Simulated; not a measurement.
The input, for the program:

```yaml
crystal:
  periodic: [false, false, false]
  atoms:
    - {symbol: Ru, position_ang: [0.000000, 0.000000, 0.000000]}
    - {symbol: O, position_ang: [0.000000, 0.000000, 1.614600]}
basis:
  gaussian: {orbitals: def2-SVP}
magnetization: {spin_polarized: true, initial_magnetization: 2}
correlation: {method: ccsdt_q, electrons: outside_noble_gas}
```

```sh
$ dft run in.yaml --threads 1 --pin off --events-out ev --progress --plain --max-ram 2393MiB
```

Problem. Roughly how long does this take on 1 thread of Arm Neoverse V2, shared host, and how much host memory?

Solution. 2 min wall and 0.57 GiB.

```
786 factors; integrals over basis functions are off by at most 9.6e-8 eV
mean field evaluation 1: about -4590.6507 eV, gradient 1.6e1 eV
mean field evaluation 2: about -4590.7784 eV, gradient 1.6e1 eV
mean field evaluation 4: about -4591.8598 eV, gradient 5.0e0 eV
mean field evaluation 8: about -4592.0231 eV, gradient 5.6e-1 eV
mean field evaluation 16: about -4592.0404 eV, gradient 2.9e-1 eV
mean field evaluation 32: about -4592.6947 eV, gradient 3.4e-3 eV
mean field evaluation 64: about -4533.3300 eV, gradient 9.8e1 eV
mean field evaluation 96: about -4591.4009 eV, gradient 9.7e-1 eV
mean field evaluation 128: about -4593.0404 eV, gradient 3.2e-1 eV
mean field evaluation 160: about -4591.0805 eV, gradient 8.3e0 eV
...
cycle  33  -11.16594931 eV  change   -3.2e-6 eV  update   6.1e-6
cycle  34  -11.16594671 eV  change    2.6e-6 eV  update   4.7e-6
cycle  35  -11.16593979 eV  change    6.9e-6 eV  update   3.6e-6
cycle  36  -11.16593001 eV  change    9.8e-6 eV  update   2.7e-6
cycle  37  -11.16592429 eV  change    5.7e-6 eV  update   2.2e-6
cycle  38  -11.16592085 eV  change    3.4e-6 eV  update   1.9e-6
cycle  39  -11.16591406 eV  change    6.8e-6 eV  update   1.6e-6
cycle  40  -11.16591287 eV  change    1.2e-6 eV  update   9.4e-7
cycle  41  -11.16591158 eV  change    1.3e-6 eV  update   6.8e-7
cycle  42  -11.16591162 eV  change   -3.9e-8 eV  update   4.1e-7
perturbative correction -0.39219320 eV, -0.0144128344 hartree
WARN: the results are in doubt because among natural orbitals full CI differs from the method by +1.492 eV
Total energy: -4604.59356306 eV, -169.2156923368 hartree
In doubt: among natural orbitals full CI differs from the method by +1.492 eV
```
